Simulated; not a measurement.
Input file:

```yaml
crystal:
  periodic: [false, false, false]
  atoms:
    - {symbol: Ge, position_ang: [0.008892, 0.016430, 0.000060]}
    - {symbol: H, position_ang: [1.694797, 0.062918, -0.006440]}
    - {symbol: H, position_ang: [-0.874286, 1.453209, 0.011960]}
    - {symbol: H, position_ang: [-1.461335, -2.700232, -0.009830]}
basis:
  gaussian: {orbitals: aug-cc-pVDZ}
total_charge: -1
magnetization: {spin_polarized: false, initial_magnetization: 2}
correlation: {active_space: {ras: {orbitals: [3, 2, 44], electrons: 8, max_holes: 2, max_particles: 2}, fixed_orbitals: true}}
accuracy: high
output: {forces: true}
```

```sh
$ dft run in.yaml --threads 1 --pin off --events-out ev --progress --plain --max-ram 2393MiB
```

Output:

```
1228 factors; integrals over basis functions are off by at most 4.8e-9 eV
mean field evaluation 1: about -56513.8775 eV, gradient 1.5e1 eV
mean field evaluation 2: about -56513.8890 eV, gradient 1.5e1 eV
mean field evaluation 4: about -56516.1448 eV, gradient 2.1e0 eV
mean field evaluation 8: about -56516.2577 eV, gradient 1.6e0 eV
mean field evaluation 16: about -56516.5622 eV, gradient 4.1e-5 eV
mean field evaluation 32: about -56516.5440 eV, gradient 7.8e-1 eV
mean field evaluation 64: about -56513.0297 eV, gradient 1.2e1 eV
mean field evaluation 96: about -56516.5622 eV, gradient 2.8e-2 eV
mean field -56516.56220578 eV, -2076.9453527606 hartree, gradient 1.9e-8 eV, S^2 2.000000; 7 other end points of the search recorded, 0 dependent functions left out
reference -56516.56220578 eV, -2076.9453527606 hartree; 19, 17 occupied and 44, 46 virtual orbitals, 1228 factors
state -56520.13161699 eV, -2077.0765262031 hartree
the calculation of the forces begins
Total energy: -56520.13161699 eV, -2077.0765262031 hartree
Atom 0 at     0.008892     0.016430     0.000060 Å, force    -0.513520    -0.948874    -0.003454 eV/Å
Atom 1 at     1.694797     0.062918    -0.006440 Å, force    -0.720812     0.849044     0.007831 eV/Å
Atom 2 at    -0.874286     1.453209     0.011960 Å, force     1.105054    -0.139047    -0.005246 eV/Å
Atom 3 at    -1.461335    -2.700232    -0.009830 Å, force     0.129278     0.238877     0.000870 eV/Å
Dipole moment:     0.159188     0.294144     0.001071 e Å
```

Natural occupations: 1.9640 1.9498 1.9276 0.9984 0.9861 0.0359 0.0296 0.0143 0.0132 0.0126 0.0095 0.0090 0.0082 0.0079 0.0060 0.0053 0.0038 0.0029 0.0020 0.0017 0.0016 0.0014 0.0014 0.0011.

Forces (eV/Å):
```
Ge  -0.514 -0.949 -0.003
H   -0.721  0.849  0.008
H    1.105 -0.139 -0.005
H    0.129  0.239  0.001
```

Ran on 1 thread of Arm Neoverse V2, shared host: 8.5 s wall, 0.27 GiB peak host memory.
